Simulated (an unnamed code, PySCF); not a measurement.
Species: dichloro(ethynyl)borane, C2HBCl2, charge 0, multiplicity 1. SMILES: C#CB(Cl)Cl
Geometry: optimised at B3LYP-D3(BJ)/def2-TZVP (unnamed code).


Wanted: enthalpy of formation at 298 K (from the atomisation energy, B3LYP-D3(BJ)/def2-TZVP harmonic zero-point and thermal terms from PySCF, and the atoms' enthalpies of formation in the G2/97 table, which holds older values for B and Si; no spin-orbit terms, and no core term in the frozen-core levels), in eV. Correlated levels leave the core frozen unless marked. Open shells are spin-unrestricted. Spin-orbit coupling is left out. Non-relativistic. The coupled-cluster limit lacks core correlation, which all-electron functionals hold. CBS(X,Y): correlation extrapolated as X^-3; Hartree-Fock from the larger set (for Q and 5 zeta extrapolated as (X+1)exp(-9√X)). [CCSD(T)-MP2]/basis is that difference in the basis named.

| level | program | enthalpy of formation at 298 K (eV) |
|---|---|---|
| HF/cc-pV(D+d)Z | unnamed code | 6.77 |
| BLYP-D3(BJ)/def2-TZVPD | unnamed code + dftd3 | -0.61 |
| r2SCAN-D4/def2-TZVPD | unnamed code + dftd4 | -0.95 |
| PBE0/def2-QZVPP | unnamed code | -0.91 |
| MP2/6-31G* | unnamed code | 0.16 |
| RI-MP2/cc-pV(T+d)Z | unnamed code | -0.97 |
| SCS-MP2/cc-pV(D+d)Z | unnamed code | 1.11 |
| SCS-MP2/aug-cc-pV(T+d)Z | unnamed code | -0.42 |
| SCS-MP2/cc-pV(5+d)Z | unnamed code | -0.98 |
| CCSD/aug-cc-pV(D+d)Z | unnamed code | 2.12 |
| CCSD(T)/aug-cc-pV(D+d)Z | unnamed code | 1.59 |
| CCSD(T)/cc-pwCVTZ | unnamed code | 0.26 |
| CCSD(T) with core electrons (1s frozen past Ne)/cc-pwCVTZ | unnamed code | 0.09 |
| RI-MP2/CBS(cc-pV(T+d)Z,cc-pV(Q+d)Z)+[CCSD(T)-MP2]/cc-pV(T+d)Z | unnamed code | -0.46 |
| CCSD(T)/CBS(cc-pV(Q+d)Z,cc-pV(5+d)Z) | unnamed code | -0.47 |
